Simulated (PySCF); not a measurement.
Core-level binding energies of `C=C[PH2+]C`

Species: C3H8P (charge +1).
SMILES with atom numbers: `[CH2:1]=[CH:2][PH2+:3][CH3:4]`

Computed, not measured: PySCF, delta-SCF UKS SCAN, pcX-2 on the ionised atom, pcseg-1 elsewhere, spin-free X2C. Binding energies are ΔSCF values: E(core-ionised, relaxed orbitals) − E(ground state) at a fixed geometry, referred to the vacuum level.

List the computed XPS lines with their assignment.

```json
{"atom(s)": "P3", "environment": "phosphonium phosphorus", "level": "P 2p3/2", "binding energy (eV)": "144.10", "2p1/2 (eV)": "144.99", "above the level's lowest (eV)": "0.00", "count": "1"}
{"atom(s)": "C1", "environment": "terminal =CH2 carbon", "level": "C 1s", "binding energy (eV)": "295.95", "2p1/2 (eV)": "–", "above the level's lowest (eV)": "0.00", "count": "1"}
{"atom(s)": "C2", "environment": "alkene CH carbon", "level": "C 1s", "binding energy (eV)": "296.18", "2p1/2 (eV)": "–", "above the level's lowest (eV)": "+0.23", "count": "1"}
{"atom(s)": "C4", "environment": "sp3 carbon bound to phosphorus", "level": "C 1s", "binding energy (eV)": "296.43", "2p1/2 (eV)": "–", "above the level's lowest (eV)": "+0.48", "count": "1"}
{"atom(s)": "P3", "environment": "phosphonium phosphorus", "level": "P 1s", "binding energy (eV)": "2157.76", "2p1/2 (eV)": "–", "above the level's lowest (eV)": "0.00", "count": "1"}
```

Lowest listed C 1s: C1, bonded to C (double bond) and 2 H. Highest, 0.48 eV above it: C4, bonded to 3 H and P. The widest gap between neighbouring values is 0.25 eV, between 296.18 and 296.43 eV.

Which photon energy gives electrons from P 2p3/2 of P3 a kinetic energy of 50 eV, and what is their de Broglie wavelength?

hν = 144.10 + 50 = 194.10 eV, recoil neglected; λ = 12.264 Å/√(E/eV) = 1.73 Å.

The 2p values aren't plain energy differences: one relaxed spin-free 2p hole is combined with a matrix within the shell (ground-state 2p orbital-energy differences and spin–orbit coupling). 2p3/2, the mean of its two sublevels, lies a third of the splitting below the shell's mean and 2p1/2 two thirds above it; the statistical areas are 2:1. 2p1/2 minus 2p3/2 (ligand field included): P 0.89 eV. The species carries charge +1, so core ionisation leaves charge +2. The structure is a single GFN2-xTB conformer in the gas phase; no vibrational or solvent corrections.

Conformer computed: `[CH2:1]=[CH:2][PH2+:3][CH3:4]`: C1–C2–P3–C4 -126°.

Time and hardware: the PySCF run behind this (12 atoms in its input) took 51 s of wall time on one thread of Arm Neoverse N1, with a peak memory of 0.42 GiB. The host was shared, so the time is rough.
